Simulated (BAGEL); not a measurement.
**BH2SO (SMILES O[B]S) at ROHF/6-31G(d) (density fitting with qzvpp-jkfit, spherical functions)**

What is the vertical doublet–quartet gap of BH2SO at ROHF/6-31G* (density fitting with qzvpp-jkfit, spherical functions)? 

Program for the calculation: BAGEL 1.2.2.

### 1 The system as given

The species is BH2SO (5 atoms), meant as a doublet with charge 0. SMILES: `O[B]S`. The coordinates come from a PBE0-D4/def2-TZVP relaxation. This is a higher conformer, about 7 kJ/mol above the lowest found by a separate search.

Bond lengths: O1–B2 1.334 Å, B2–S3 1.785 Å, O1–H4 0.966 Å, S3–H5 1.356 Å. Angles: O1–B2–S3 132.0°, B2–O1–H4 116.7°, B2–S3–H5 99.8°.

### 2 A single-point energy at ROHF/6-31G(d) (density fitting with qzvpp-jkfit, spherical functions)

File calc.json:

```json
{ "bagel" : [

{
  "title" : "molecule",
  "basis" : "6-31gs.json",
  "df_basis" : "qzvpp-jkfit",
  "angstrom" : "true",
  "geometry" : [
    { "atom" : "O", "xyz" : [      -1.294700,      -0.054700,      -0.435600 ] },
    { "atom" : "B", "xyz" : [      -0.454300,       0.825600,       0.109700 ] },
    { "atom" : "S", "xyz" : [       1.253800,       0.694200,       0.611100 ] },
    { "atom" : "H", "xyz" : [      -0.947100,      -0.940000,      -0.604700 ] },
    { "atom" : "H", "xyz" : [       1.492100,      -0.598600,       0.278200 ] }
  ]
},

{ "title" : "rohf", "nopen" : 1 },

{ "title" : "print", "file" : "orbitals.molden", "orbitals" : "true" }

]}
```

The basis set 6-31G* is read from a file made from the Basis Set Exchange's data (not shown).

Started as:

```
$ BAGEL_NUM_THREADS=1 BAGEL calc.json > calc.out
```

The log of the run:

```text
* using 1 threads per process

  ===============================================================
  ===============================================================

  *** Geometry ***

  { "atom" : "O", "xyz" : [     -2.446628,     -0.103368,     -0.823165 ] },
  { "atom" : "B", "xyz" : [     -0.858503,      1.560158,      0.207303 ] },
  { "atom" : "S", "xyz" : [      2.369339,      1.311848,      1.154812 ] },
  { "atom" : "H", "xyz" : [     -1.789760,     -1.776343,     -1.142717 ] },
  { "atom" : "H", "xyz" : [      2.819660,     -1.131190,      0.525722 ] },

  Number of auxiliary basis functions:      316

  Since a DF basis is specified, we compute 2- and 3-index integrals:
    o Being stored without compression. Storage requirement is 0.006 GB

  Number of basis functions:       50
  Number of electrons      :       31

    * METHOD: MOLECULE                             0.07

  *** Open-shell HF ***

  === Nuclear Repulsion ===
    80.8497724227

      * DIIS with orbital gradients will be used.

  === ROHF iteration (6-31gs.json) ===
      0       -498.05510268          0.05505572           0.02
      1       -498.16514610          0.03602818           0.02
      2       -498.20184439          0.02303771           0.02
      3       -498.22467183          0.00208739           0.02
      4       -498.22562453          0.00046430           0.02
      5       -498.22578123          0.00015746           0.02
      6       -498.22580301          0.00003467           0.02
      7       -498.22581089          0.00001098           0.02
      8       -498.22581213          0.00000398           0.02
      9       -498.22581253          0.00000121           0.02
     10       -498.22581259          0.00000043           0.02
     11       -498.22581261          0.00000012           0.02
     12       -498.22581263          0.00000004           0.02
     13       -498.22581263          0.00000002           0.02
     14       -498.22581263          0.00000001           0.02
    * SCF iteration converged.

    * S^2 (ROHF) is 0.7500

    * Permanent dipole moment:
           (   -0.160236,     0.974396,     0.256879) a.u.

    * METHOD: ROHF                                 0.39

    * METHOD: PRINT                                0.00

  ===============================================================
```

It took 0.6 s on 1 thread of Arm Neoverse V2, shared host.

### 3 The quartet

File job.json:

```json
{ "bagel": [

{
  "title": "molecule",
  "basis": "6-31gs.json",
  "df_basis": "qzvpp-jkfit",
  "angstrom": true,
  "geometry": [
    { "atom": "O", "xyz": [   -1.294700,   -0.054700,   -0.435600 ] },
    { "atom": "B", "xyz": [   -0.454300,    0.825600,    0.109700 ] },
    { "atom": "S", "xyz": [    1.253800,    0.694200,    0.611100 ] },
    { "atom": "H", "xyz": [   -0.947100,   -0.940000,   -0.604700 ] },
    { "atom": "H", "xyz": [    1.492100,   -0.598600,    0.278200 ] }
  ]
},
{
  "title": "rohf",
  "nopen": 3
},
{
  "title": "print",
  "file": "orbitals.molden",
  "orbitals": true
}

]}
```

The basis set 6-31G* is read from a file made from the Basis Set Exchange's data (not shown).

Started as:

```
$ BAGEL_NUM_THREADS=1 BAGEL job.json > job.out
```

The log of the run:

```text
* using 1 threads per process

  ===============================================================
  ===============================================================

  *** Geometry ***

  { "atom" : "O", "xyz" : [     -2.446628,     -0.103368,     -0.823165 ] },
  { "atom" : "B", "xyz" : [     -0.858503,      1.560158,      0.207303 ] },
  { "atom" : "S", "xyz" : [      2.369339,      1.311848,      1.154812 ] },
  { "atom" : "H", "xyz" : [     -1.789760,     -1.776343,     -1.142717 ] },
  { "atom" : "H", "xyz" : [      2.819660,     -1.131190,      0.525722 ] },

  Number of auxiliary basis functions:      316

  Since a DF basis is specified, we compute 2- and 3-index integrals:
    o Being stored without compression. Storage requirement is 0.006 GB

  Number of basis functions:       50
  Number of electrons      :       31

    * METHOD: MOLECULE                             0.07

  *** Open-shell HF ***

  === Nuclear Repulsion ===
    80.8497724227

      * DIIS with orbital gradients will be used.

  === ROHF iteration (6-31gs.json) ===
      0       -497.76546463          0.06366772           0.02
      1       -497.91171331          0.04344335           0.02
      2       -497.96802214          0.02922412           0.02
      3       -498.00656764          0.00260290           0.02
      4       -498.00785010          0.00096526           0.02
      5       -498.00818551          0.00036320           0.02
      6       -498.00825657          0.00011084           0.02
      7       -498.00828464          0.00002695           0.02
      8       -498.00829105          0.00000878           0.02
      9       -498.00829190          0.00000312           0.02
     10       -498.00829204          0.00000112           0.02
     11       -498.00829220          0.00000050           0.02
     12       -498.00829220          0.00000016           0.02
     13       -498.00829221          0.00000007           0.02
     14       -498.00829222          0.00000002           0.02
     15       -498.00829223          0.00000001           0.02
     16       -498.00829223          0.00000001           0.02
    * SCF iteration converged.

    * S^2 (ROHF) is 3.7500

    * Permanent dipole moment:
           (   -1.943348,     1.070124,    -0.279639) a.u.

    * METHOD: ROHF                                 0.44

    * METHOD: PRINT                                0.00

  ===============================================================
```

Wall time 0.64 s (1 thread of Arm Neoverse V2, shared host).

### 4 Summary of results

Level: ROHF/6-31G* (density fitting with qzvpp-jkfit, spherical functions).

```
                                        quantity          value
                           doublet: total energy  -498.22581 Eh
                          doublet: dipole moment         2.59 D
                                   doublet: ⟨S²⟩          0.750
                           quartet: total energy  -498.00829 Eh
                          quartet: dipole moment         5.68 D
                                   quartet: ⟨S²⟩          3.750
vertical energy of the quartet above the doublet       5.919 eV
```

What this shows: At this shape the quartet lies 5.92 eV (136 kcal/mol) above the doublet.
